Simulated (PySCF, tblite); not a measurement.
# CLi₂: diradical character

Wanted: diradical character for CLi₂ (`[Li][C][Li]`).

Programs: tblite 0.8.0 and PySCF 2.14.0, with routines of our own; each step states its level. All values are computed. Atoms count from 0.

### 1 The starting structure

3 atoms, charge 0, high-spin multiplicity 3; geometry from: distance geometry.

### 2 Relaxing the molecule with GFN2-xTB, multiplicity 3

What the job is given:

```
{"job": {"kind": "relax", "method": "GFN2-xTB"}, "charge": 0, "multiplicity": 3}
C     -0.005900     0.800300    -0.000000
Li    -1.655100    -0.402300    -0.000000
Li     1.661100    -0.398000     0.000000
```

The run is started by

```console
$ OMP_NUM_THREADS=1 python exch_run.py task.json out
```

One launch serves the whole session: the jobs run in the order shown.

The log of the run:

```text
step      E/eV     max force
  0     -65.64833    0.769
  1     -65.66839    0.726
  2     -65.75353    0.697
  3     -65.78351    0.228
  4     -65.78765    0.193
  5     -65.79003    0.259
  6     -65.79717    0.391
  7     -65.82361    0.740
  8     -65.85942    0.972
  9     -65.89106    0.726
 10     -65.93524    0.106
 11     -65.93589    0.044
 12     -65.93730    0.006
```

Step by step:

```tsv
step	energy from step 0 (eV)	largest force (eV/Å)
0	0.0000	0.7687
1	-0.0201	0.7265
2	-0.1052	0.6970
3	-0.1352	0.2279
4	-0.1393	0.1930
5	-0.1417	0.2590
6	-0.1488	0.3910
7	-0.1753	0.7400
8	-0.2111	0.9720
9	-0.2427	0.7260
10	-0.2869	0.1062
11	-0.2876	0.0443
12	-0.2890	0.0061
```

Close pairs (by a distance rule), those that changed most:

```tsv
bond	before (Å)	after (Å)	change (Å)
Li1–Li2	3.316	2.495	-0.821
C0–Li2	2.053	1.949	-0.104
C0–Li1	2.041	1.949	-0.092
```

Final coordinates:

```tsv
atom	x (Å)	y (Å)	z (Å)
C0	0.0114	0.9966	-0.0045
Li1	-1.2418	-0.4964	-0.0201
Li2	1.2535	-0.5052	-0.0005
```

### 3 Geometry optimisation at PBE0-D3(BJ)/def2-SVP, multiplicity 3

What the job is given:

```
{"job": {"kind": "geom", "xc": "PBE0", "basis": "def2-SVP", "d3": "d3bj", "grid": 1, "mult": 3}, "charge": 0, "multiplicity": 3}
C     -0.005900     0.800300    -0.000000
Li    -1.655100    -0.402300    -0.000000
Li     1.661100    -0.398000     0.000000
```

The log of the run:

```text
step   0  E = -52.81932106  max force = 0.022109
step   1  E = -52.82351083  max force = 0.013353
step   2  E = -52.82619386  max force = 0.013412
step   3  E = -52.82824754  max force = 0.009990
step   4  E = -52.83305660  max force = 0.007682
step   5  E = -52.83377819  max force = 0.004558
step   6  E = -52.83397046  max force = 0.000678
step   7  E = -52.83397252  max force = 0.000054
optimisation converged
```

Wall time 8 s (1 thread of Arm Neoverse N1, shared host); peak memory 0.22 GiB.

Relaxation path:

```tsv
step	energy from step 0 (eV)	largest force component (eV/Å)
0	0.0000	1.1369
1	-0.1140	0.6866
2	-0.1870	0.6897
3	-0.2429	0.5137
4	-0.3738	0.3950
5	-0.3934	0.2344
6	-0.3986	0.0349
7	-0.3987	0.0028
```

Distances of close pairs at the start and the end, largest changes first:

```tsv
bond	before (Å)	after (Å)	change (Å)
C0–Li2	2.053	1.936	-0.117
C0–Li1	2.041	1.937	-0.104
```

The end geometry stands in the next job.

```tsv
at the end point	value
point group (found at 0.08 Å tolerance)	D∞h
dipole moment (D)	n/a
⟨S²⟩	2.046
```

### 4 Relaxing the molecule at PBE0-D3(BJ)/def2-SVP, multiplicity 1 (broken symmetry allowed)

What the job is given:

```
{"job": {"kind": "geom", "xc": "PBE0", "basis": "def2-SVP", "d3": "d3bj", "grid": 1, "mult": 1, "from_first": true, "bs": true}, "charge": 0, "multiplicity": 1}
C      0.000183     0.000000    -0.000000
Li    -1.936451    -0.004158    -0.000000
Li     1.936367     0.004158     0.000000
```

The log of the run:

```text
step   0  E = -52.82107541  max force = 0.001151
step   1  E = -52.82108902  max force = 0.000183
optimisation converged
```

It took 1.7 s on 1 thread of Arm Neoverse N1, shared host; peak memory 0.22 GiB.

Relaxation path:

```tsv
step	energy from step 0 (eV)	largest force component (eV/Å)
0	0.0000	0.0592
1	-0.0004	0.0094
```

Close pairs (by a distance rule), those that changed most:

```tsv
bond	before (Å)	after (Å)	change (Å)
C0–Li1	1.937	1.931	-0.006
C0–Li2	1.936	1.931	-0.006
```

Where it ended (Å):

```xyz
3
charge 0, multiplicity 1
C     0.0001    0.0000    0.0000
Li   -1.9306   -0.0041    0.0000
Li    1.9306    0.0041    0.0000
```

```tsv
at the end point	value
point group (found at 0.08 Å tolerance)	D∞h
dipole moment (D)	n/a
⟨S²⟩	1.002
```

### 5 Diradical character: CASSCF and SC-NEVPT2/def2-TZVP (2,2), geometry of multiplicity 3

What the job is given:

```
{"job": {"kind": "cas", "basis": "def2-TZVP", "active": "magnetic"}, "charge": 0, "high_spin_multiplicity": 3}
C      0.000183     0.000000    -0.000000
Li    -1.936451    -0.004158    -0.000000
Li     1.936367     0.004158     0.000000
```

With the program's defaults for keys left out, this is: CASSCF and SC-NEVPT2/def2-TZVP spin states, gas phase.

The log of the run:

```text
start orbitals: natural orbitals of the high-spin HF determinant (not converged)
active space: 2 electrons in 2 orbitals, 5 closed; orbitals optimised for multiplicities 3 1
macro   0  E = -52.6043361180  dE =  0.000e+00  |g| = 7.087e-02
macro   1  E = -52.6051107485  dE = -7.746e-04  |g| = 1.948e-02
macro   2  E = -52.6053368857  dE = -2.261e-04  |g| = 1.480e-02
macro   3  E = -52.6054174444  dE = -8.056e-05  |g| = 1.100e-02
macro   4  E = -52.6054408904  dE = -2.345e-05  |g| = 4.126e-03
macro   5  E = -52.6054433466  dE = -2.456e-06  |g| = 9.166e-04
macro   6  E = -52.6054436265  dE = -2.799e-07  |g| = 4.273e-04
macro   7  E = -52.6054436475  dE = -2.095e-08  |g| = 8.489e-05
CASSCF converged, mean energy = -52.6054436475
2S+1 = 3  root 0  E(CAS) = -52.62364791  E(NEVPT2) = -52.82026299  occupations 1.000 1.000
2S+1 = 1  root 0  E(CAS) = -52.58723938  E(NEVPT2) = -52.79003587  occupations 1.000 1.000
2S+1 = 1  root 1  E(CAS) = -52.58517811  E(NEVPT2) = -52.78957829  occupations 1.000 1.000
2S+1 = 1  root 2  E(CAS) = -52.54876957  E(NEVPT2) = -52.75978937  occupations 1.000 1.000
D(spin-spin) = 0.4053 cm-1, E/D = 0.000
D(spin-orbit) = 0.0210 cm-1, D(total) = 0.4264 cm-1, E/D = 0.000
```

It took 2.5 s on 1 thread of Arm Neoverse N1, shared host; peak memory 0.23 GiB.

From this job:

```tsv
quantity	value
J (CASSCF)	3995 cm⁻¹
J (NEVPT2)	3317 cm⁻¹
low less high spin (NEVPT2)	19.0 kcal/mol
diradical index y0	1.00
zero-field D	0.426 cm⁻¹
```

Mulliken spin populations of the high-spin state:

```tsv
atom	value (e)
C0	1.72
Li1	0.14
Li2	0.14
```

Orbitals, density, ELF and potential are computed afterwards from the orbital file.

The spin density lies nearest to C0 81 %; Li1, Li2 about 10 % each.

### 6 Diradical character: CASSCF and SC-NEVPT2/def2-TZVP (2,2), geometry of multiplicity 3

What the job is given:

```
{"job": {"kind": "cas", "basis": "def2-TZVP", "active": "natural", "max": 4, "thr": 0.006, "orbitals": "low"}, "charge": 0, "high_spin_multiplicity": 3}
C      0.000183     0.000000    -0.000000
Li    -1.936451    -0.004158    -0.000000
Li     1.936367     0.004158     0.000000
```

Method: CASSCF and SC-NEVPT2/def2-TZVP spin states, gas phase.

The log of the run:

```text
start orbitals: natural orbitals of the high-spin HF determinant (not converged)
active space: 2 electrons in 2 orbitals, 5 closed; orbitals optimised for multiplicities 1
macro   0  E = -52.5843188452  dE =  0.000e+00  |g| = 1.326e-01
macro   1  E = -52.5869779975  dE = -2.659e-03  |g| = 3.945e-02
macro   2  E = -52.5876146573  dE = -6.367e-04  |g| = 2.936e-02
macro   3  E = -52.5878868304  dE = -2.722e-04  |g| = 2.002e-02
macro   4  E = -52.5879548827  dE = -6.805e-05  |g| = 5.386e-03
macro   5  E = -52.5879600553  dE = -5.173e-06  |g| = 1.408e-03
macro   6  E = -52.5879605872  dE = -5.319e-07  |g| = 4.778e-04
macro   7  E = -52.5879606170  dE = -2.982e-08  |g| = 8.701e-05
CASSCF converged, mean energy = -52.5879606170
2S+1 = 3  root 0  E(CAS) = -52.62155953  E(NEVPT2) = -52.81884935  occupations 1.000 1.000
2S+1 = 1  root 0  E(CAS) = -52.58796062  E(NEVPT2) = -52.78991583  occupations 1.000 1.000
2S+1 = 1  root 1  E(CAS) = -52.58432795  E(NEVPT2) = -52.78903305  occupations 1.000 1.000
2S+1 = 1  root 2  E(CAS) = -52.55072904  E(NEVPT2) = -52.76071074  occupations 1.000 1.000
D(spin-spin) = 0.3674 cm-1, E/D = 0.000
D(spin-orbit) = 0.0195 cm-1, D(total) = 0.3869 cm-1, E/D = 0.000
```

Run time: 0.5 s. Hardware: 1 thread of Arm Neoverse N1, shared host; peak memory 0.23 GiB.

J and the spin gap of this run are not to be taken as properties: the orbitals were optimised for multiplicity 1 alone, so the other state lies too high.

### 7 Diradical character: HF/def2-TZVP, geometry of multiplicity 3

What the job is given:

```
{"job": {"kind": "bs", "xc": "HF", "basis": "def2-TZVP", "rks": true, "grid": 1}, "charge": 0, "high_spin_multiplicity": 3}
C      0.000183     0.000000    -0.000000
Li    -1.936451    -0.004158    -0.000000
Li     1.936367     0.004158     0.000000
```

Method: HF/def2-TZVP high-spin, broken-symmetry and restricted single points, gas phase.

The log of the run:

```text
high-spin state, multiplicity 3
final grid: 32904 points
cycle   1  E = -52.6109432394  dE = -3.117e-01  |g| = 1.565e-01  |ddm| = 8.994e-01
cycle   2  E = -52.6243757894  dE = -1.343e-02  |g| = 5.864e-02  |ddm| = 2.074e-01
cycle   3  E = -52.6276071212  dE = -3.231e-03  |g| = 2.725e-02  |ddm| = 7.955e-02
cycle   4  E = -52.6283725614  dE = -7.654e-04  |g| = 7.903e-03  |ddm| = 3.939e-02
cycle   5  E = -52.6286071779  dE = -2.346e-04  |g| = 5.364e-03  |ddm| = 2.587e-02
cycle   6  E = -52.6288587221  dE = -2.515e-04  |g| = 4.551e-03  |ddm| = 3.451e-02
cycle   7  E = -52.6292315426  dE = -3.728e-04  |g| = 4.495e-03  |ddm| = 5.509e-02
cycle   8  E = -52.6289124069  dE =  3.191e-04  |g| = 4.540e-03  |ddm| = 4.692e-02
cycle   9  E = -52.6279123603  dE =  1.000e-03  |g| = 7.716e-03  |ddm| = 1.284e-01
cycle  10  E = -52.6292632972  dE = -1.351e-03  |g| = 8.413e-03  |ddm| = 1.871e-01
[... 15 cycles left out ...]
cycle  26  E = -52.6277970817  dE =  1.051e-03  |g| = 1.445e-02  |ddm| = 1.245e-01
cycle  27  E = -52.6284543648  dE = -6.573e-04  |g| = 1.065e-02  |ddm| = 7.214e-02
cycle  28  E = -52.6290306183  dE = -5.763e-04  |g| = 9.302e-03  |ddm| = 8.015e-02
cycle  29  E = -52.6283585688  dE =  6.720e-04  |g| = 1.073e-02  |ddm| = 9.409e-02
cycle  30  E = -52.6285562314  dE = -1.977e-04  |g| = 9.827e-03  |ddm| = 2.724e-02
cycle  31  E = -52.6287198084  dE = -1.636e-04  |g| = 9.306e-03  |ddm| = 2.251e-02
cycle  32  E = -52.6285860229  dE =  1.338e-04  |g| = 9.915e-03  |ddm| = 1.866e-02
cycle  33  E = -52.6287943403  dE = -2.083e-04  |g| = 9.571e-03  |ddm| = 3.022e-02
cycle  34  E = -52.6286654459  dE =  1.289e-04  |g| = 9.155e-03  |ddm| = 2.172e-02
cycle  35  E = -52.6315337142  dE = -2.868e-03  |g| = 1.418e-02  |ddm| = 3.499e-01
SCF not converged, last energy = -52.6315337142
restart with level shift 0.3
final grid: 32904 points
cycle   1  E = -52.6318161467  dE = -2.824e-04  |g| = 7.901e-03  |ddm| = 1.895e-02
cycle   2  E = -52.6320124591  dE = -1.963e-04  |g| = 7.604e-03  |ddm| = 1.699e-02
cycle   3  E = -52.6322019087  dE = -1.894e-04  |g| = 7.671e-03  |ddm| = 1.592e-02
cycle   4  E = -52.6322619297  dE = -6.002e-05  |g| = 8.101e-03  |ddm| = 7.422e-03
cycle   5  E = -52.6322887376  dE = -2.681e-05  |g| = 8.537e-03  |ddm| = 3.744e-03
cycle   6  E = -52.6322897105  dE = -9.729e-07  |g| = 8.859e-03  |ddm| = 1.982e-03
cycle   7  E = -52.6322535716  dE =  3.614e-05  |g| = 9.072e-03  |ddm| = 2.960e-03
cycle   8  E = -52.6317459816  dE =  5.076e-04  |g| = 1.143e-02  |ddm| = 3.756e-02
cycle   9  E = -52.6310192397  dE =  7.267e-04  |g| = 1.435e-02  |ddm| = 5.684e-02
cycle  10  E = -52.6302786826  dE =  7.406e-04  |g| = 1.543e-02  |ddm| = 6.855e-02
...
cycle  60  E = -52.6292968346  dE =  5.311e-06  |g| = 5.863e-03  |ddm| = 5.996e-03
cycle  61  E = -52.6294330759  dE = -1.362e-04  |g| = 4.993e-03  |ddm| = 1.813e-02
cycle  62  E = -52.6293488743  dE =  8.420e-05  |g| = 6.019e-03  |ddm| = 1.075e-02
cycle  63  E = -52.6285675190  dE =  7.814e-04  |g| = 1.240e-02  |ddm| = 9.079e-02
cycle  64  E = -52.6286397012  dE = -7.218e-05  |g| = 8.146e-03  |ddm| = 1.840e-02
cycle  65  E = -52.6290289442  dE = -3.892e-04  |g| = 5.108e-03  |ddm| = 5.168e-02
cycle  66  E = -52.6292170702  dE = -1.881e-04  |g| = 4.560e-03  |ddm| = 2.947e-02
cycle  67  E = -52.6293411871  dE = -1.241e-04  |g| = 4.266e-03  |ddm| = 1.885e-02
cycle  68  E = -52.6294909568  dE = -1.498e-04  |g| = 4.511e-03  |ddm| = 2.113e-02
cycle  69  E = -52.6286663826  dE =  8.246e-04  |g| = 1.214e-02  |ddm| = 9.989e-02
cycle  70  E = -52.6283387660  dE =  3.276e-04  |g| = 1.146e-02  |ddm| = 5.062e-02
SCF not converged, last energy = -52.6283387660

broken-symmetry state, M_S = 0, start: spins of the second site flipped
final grid: 15352 points
cycle   1  E = -52.6115655928  dE = -7.229e-03  |g| = 3.051e-02  |ddm| = 5.329e-02
cycle   2  E = -52.6122345930  dE = -6.690e-04  |g| = 9.603e-03  |ddm| = 2.007e-02
cycle   3  E = -52.6123157650  dE = -8.117e-05  |g| = 2.159e-03  |ddm| = 1.007e-02
cycle   4  E = -52.6123214744  dE = -5.709e-06  |g| = 8.893e-04  |ddm| = 3.203e-03
cycle   5  E = -52.6123254787  dE = -4.004e-06  |g| = 4.091e-04  |ddm| = 3.751e-03
cycle   6  E = -52.6123268148  dE = -1.336e-06  |g| = 7.279e-05  |ddm| = 3.500e-03
cycle   7  E = -52.6123268290  dE = -1.426e-08  |g| = 1.184e-05  |ddm| = 3.486e-04
cycle   8  E = -52.6123268294  dE = -3.344e-10  |g| = 2.003e-06  |ddm| = 4.057e-05
converged SCF energy = -52.6123268294

<S^2> high spin = 2.0174, broken symmetry = 1.0114
E(HS) - E(BS) = -3514.21 cm-1
J_noodleman = 3514.21 cm-1
J_unprojected = 1757.11 cm-1
J_yamaguchi = 3493.28 cm-1

restricted closed-shell singlet
final grid: 15352 points
cycle   1  E = -52.5682693012  dE = -3.968e-03  |g| = 3.361e-02  |ddm| = 1.061e-01
cycle   2  E = -52.5694107683  dE = -1.141e-03  |g| = 1.856e-02  |ddm| = 7.006e-02
cycle   3  E = -52.5698902304  dE = -4.795e-04  |g| = 1.334e-02  |ddm| = 3.767e-02
cycle   4  E = -52.5703816816  dE = -4.915e-04  |g| = 3.803e-03  |ddm| = 7.718e-02
cycle   5  E = -52.5704242053  dE = -4.252e-05  |g| = 1.059e-03  |ddm| = 2.520e-02
cycle   6  E = -52.5704258097  dE = -1.604e-06  |g| = 1.205e-04  |ddm| = 4.532e-03
cycle   7  E = -52.5704258437  dE = -3.395e-08  |g| = 2.374e-05  |ddm| = 6.207e-04
cycle   8  E = -52.5704258450  dE = -1.260e-09  |g| = 3.621e-06  |ddm| = 1.171e-04
converged SCF energy = -52.5704258450
```

It took 0.4 s on 1 thread of Arm Neoverse N1, shared host; peak memory 0.23 GiB.

Diagnosis: the SCF of the high-spin state did not converge, so J is no result here.

### 8 Diradical character: M06/def2-TZVP, geometry of multiplicity 3

What the job is given:

```
{"job": {"kind": "bs", "xc": "M06", "basis": "def2-TZVP", "rks": true, "grid": 2}, "charge": 0, "high_spin_multiplicity": 3}
C      0.000183     0.000000    -0.000000
Li    -1.936451    -0.004158    -0.000000
Li     1.936367     0.004158     0.000000
```

Level: M06/def2-TZVP high-spin, broken-symmetry and restricted single points, gas phase.

The log of the run:

```text
high-spin state, multiplicity 3
coarse grid: 15352 points
cycle   1  E = -52.8780229914  dE = -6.365e-02  |g| = 3.174e-01  |ddm| = 9.500e-01
cycle   2  E = -51.5487045246  dE =  1.329e+00  |g| = 8.222e-01  |ddm| = 2.593e+00
cycle   3  E = -52.9222630999  dE = -1.374e+00  |g| = 1.899e-01  |ddm| = 2.565e+00
cycle   4  E = -52.9564323413  dE = -3.417e-02  |g| = 2.399e-02  |ddm| = 3.006e-01
cycle   5  E = -52.9579835762  dE = -1.551e-03  |g| = 1.203e-02  |ddm| = 2.496e-01
cycle   6  E = -52.9584181723  dE = -4.346e-04  |g| = 1.030e-02  |ddm| = 7.145e-02
cycle   7  E = -52.9586272752  dE = -2.091e-04  |g| = 6.907e-03  |ddm| = 7.063e-02
cycle   8  E = -52.9586810515  dE = -5.378e-05  |g| = 3.891e-03  |ddm| = 3.216e-02
cycle   9  E = -52.9587003211  dE = -1.927e-05  |g| = 1.850e-03  |ddm| = 2.259e-02
cycle  10  E = -52.9587066719  dE = -6.351e-06  |g| = 7.529e-04  |ddm| = 1.165e-02
final grid: 32904 points
cycle  11  E = -52.9585746542  dE =  1.500e-06  |g| = 2.045e-03  |ddm| = 1.998e-02
cycle  12  E = -52.9585624315  dE =  1.222e-05  |g| = 3.467e-03  |ddm| = 2.498e-02
cycle  13  E = -52.9585841211  dE = -2.169e-05  |g| = 1.054e-03  |ddm| = 1.413e-02
cycle  14  E = -52.9585849177  dE = -7.966e-07  |g| = 1.920e-04  |ddm| = 2.193e-03
cycle  15  E = -52.9585850064  dE = -8.864e-08  |g| = 3.735e-05  |ddm| = 9.853e-04
cycle  16  E = -52.9585850084  dE = -1.984e-09  |g| = 2.205e-05  |ddm| = 1.728e-04
converged SCF energy = -52.9585850084

broken-symmetry state, M_S = 0, start: spins of the second site flipped
final grid: 32904 points
cycle   1  E = -52.9406973169  dE = -1.713e-03  |g| = 3.673e-02  |ddm| = 9.378e-02
cycle   2  E = -52.9364275429  dE =  4.270e-03  |g| = 8.574e-02  |ddm| = 1.444e-01
cycle   3  E = -52.9419053258  dE = -5.478e-03  |g| = 5.750e-03  |ddm| = 7.853e-02
cycle   4  E = -52.9419343335  dE = -2.901e-05  |g| = 1.073e-03  |ddm| = 8.706e-03
cycle   5  E = -52.9419361868  dE = -1.853e-06  |g| = 2.491e-04  |ddm| = 4.980e-03
cycle   6  E = -52.9419362654  dE = -7.863e-08  |g| = 8.197e-05  |ddm| = 1.767e-03
cycle   7  E = -52.9419362714  dE = -5.942e-09  |g| = 1.172e-05  |ddm| = 3.091e-04
converged SCF energy = -52.9419362714

<S^2> high spin = 2.0506, broken symmetry = 1.0015
E(HS) - E(BS) = -3653.98 cm-1
J_noodleman = 3653.98 cm-1
J_unprojected = 1826.99 cm-1
J_yamaguchi = 3482.92 cm-1

restricted closed-shell singlet
final grid: 32904 points
cycle   1  E = -52.9170333145  dE = -8.748e-04  |g| = 1.130e-01  |ddm| = 2.328e-01
cycle   2  E = -52.8981288087  dE =  1.890e-02  |g| = 2.553e-01  |ddm| = 4.251e-01
cycle   3  E = -52.9225020410  dE = -2.437e-02  |g| = 1.780e-02  |ddm| = 2.290e-01
cycle   4  E = -52.9226741187  dE = -1.721e-04  |g| = 5.144e-03  |ddm| = 3.689e-02
cycle   5  E = -52.9226925032  dE = -1.838e-05  |g| = 5.816e-04  |ddm| = 2.080e-02
cycle   6  E = -52.9226932120  dE = -7.088e-07  |g| = 3.653e-04  |ddm| = 5.726e-03
cycle   7  E = -52.9226933768  dE = -1.647e-07  |g| = 9.640e-05  |ddm| = 2.935e-03
cycle   8  E = -52.9226933847  dE = -7.884e-09  |g| = 2.670e-06  |ddm| = 6.864e-04
converged SCF energy = -52.9226933847
```

Run time: 7.3 s. Hardware: 1 thread of Arm Neoverse N1, shared host; peak memory 0.27 GiB.

In short:

```tsv
quantity	value
J (Yamaguchi)	3483 cm⁻¹
low less high spin, projected	20.4 kcal/mol
closed shell less high spin (no spin gap: the broken-symmetry state lies far lower)	22.5 kcal/mol
```

### 9 Diradical character: CAM-B3LYP/def2-TZVP, geometry of multiplicity 3

What the job is given:

```
{"job": {"kind": "bs", "xc": "CAM-B3LYP", "basis": "def2-TZVP", "rks": true, "grid": 1}, "charge": 0, "high_spin_multiplicity": 3}
C      0.000183     0.000000    -0.000000
Li    -1.936451    -0.004158    -0.000000
Li     1.936367     0.004158     0.000000
```

Method: CAM-B3LYP/def2-TZVP high-spin, broken-symmetry and restricted single points, gas phase.

The log of the run:

```text
high-spin state, multiplicity 3
final grid: 15352 points
cycle   1  E = -52.9318386342  dE = -3.515e-03  |g| = 1.334e-02  |ddm| = 1.987e-01
cycle   2  E = -52.9320461244  dE = -2.075e-04  |g| = 8.881e-03  |ddm| = 3.868e-02
cycle   3  E = -52.9321252370  dE = -7.911e-05  |g| = 5.858e-03  |ddm| = 1.601e-02
cycle   4  E = -52.9321822825  dE = -5.705e-05  |g| = 1.735e-03  |ddm| = 1.187e-02
cycle   5  E = -52.9322108551  dE = -2.857e-05  |g| = 8.179e-04  |ddm| = 1.340e-02
cycle   6  E = -52.9322204957  dE = -9.641e-06  |g| = 3.356e-04  |ddm| = 1.043e-02
cycle   7  E = -52.9322220119  dE = -1.516e-06  |g| = 1.140e-04  |ddm| = 4.823e-03
cycle   8  E = -52.9322221088  dE = -9.687e-08  |g| = 1.135e-05  |ddm| = 1.229e-03
cycle   9  E = -52.9322221095  dE = -6.985e-10  |g| = 1.264e-06  |ddm| = 1.019e-04
converged SCF energy = -52.9322221095

broken-symmetry state, M_S = 0, start: spins of the second site flipped
final grid: 15352 points
cycle   1  E = -52.9219937898  dE = -2.942e-03  |g| = 1.799e-02  |ddm| = 4.260e-02
cycle   2  E = -52.9220642686  dE = -7.048e-05  |g| = 1.828e-02  |ddm| = 3.495e-02
cycle   3  E = -52.9222817873  dE = -2.175e-04  |g| = 3.135e-03  |ddm| = 1.737e-02
cycle   4  E = -52.9222990803  dE = -1.729e-05  |g| = 6.699e-04  |ddm| = 7.454e-03
cycle   5  E = -52.9223022506  dE = -3.170e-06  |g| = 1.038e-04  |ddm| = 4.701e-03
cycle   6  E = -52.9223023157  dE = -6.509e-08  |g| = 1.149e-05  |ddm| = 7.215e-04
cycle   7  E = -52.9223023158  dE = -1.315e-10  |g| = 1.220e-06  |ddm| = 2.130e-05
converged SCF energy = -52.9223023158

<S^2> high spin = 2.0260, broken symmetry = 1.0038
E(HS) - E(BS) = -2177.14 cm-1
J_noodleman = 2177.14 cm-1
J_unprojected = 1088.57 cm-1
J_yamaguchi = 2129.84 cm-1

restricted closed-shell singlet
final grid: 15352 points
cycle   1  E = -52.8894993165  dE = -3.129e-03  |g| = 5.949e-02  |ddm| = 1.386e-01
cycle   2  E = -52.8891903773  dE =  3.089e-04  |g| = 7.866e-02  |ddm| = 1.417e-01
cycle   3  E = -52.8913227984  dE = -2.132e-03  |g| = 6.989e-03  |ddm| = 6.595e-02
cycle   4  E = -52.8914902615  dE = -1.675e-04  |g| = 1.350e-03  |ddm| = 4.905e-02
cycle   5  E = -52.8914967492  dE = -6.488e-06  |g| = 7.115e-04  |ddm| = 9.797e-03
cycle   6  E = -52.8914971567  dE = -4.075e-07  |g| = 7.197e-05  |ddm| = 2.253e-03
cycle   7  E = -52.8914971596  dE = -2.905e-09  |g| = 1.073e-05  |ddm| = 2.232e-04
converged SCF energy = -52.8914971596
```

Wall time 2.6 s (1 thread of Arm Neoverse N1, shared host); peak memory 0.27 GiB.

Key values:

```tsv
quantity	value
J (Yamaguchi)	2130 cm⁻¹
low less high spin, projected	12.3 kcal/mol
closed shell less high spin (no spin gap: the broken-symmetry state lies far lower)	25.6 kcal/mol
```

(Continued in part 2 of 3.)
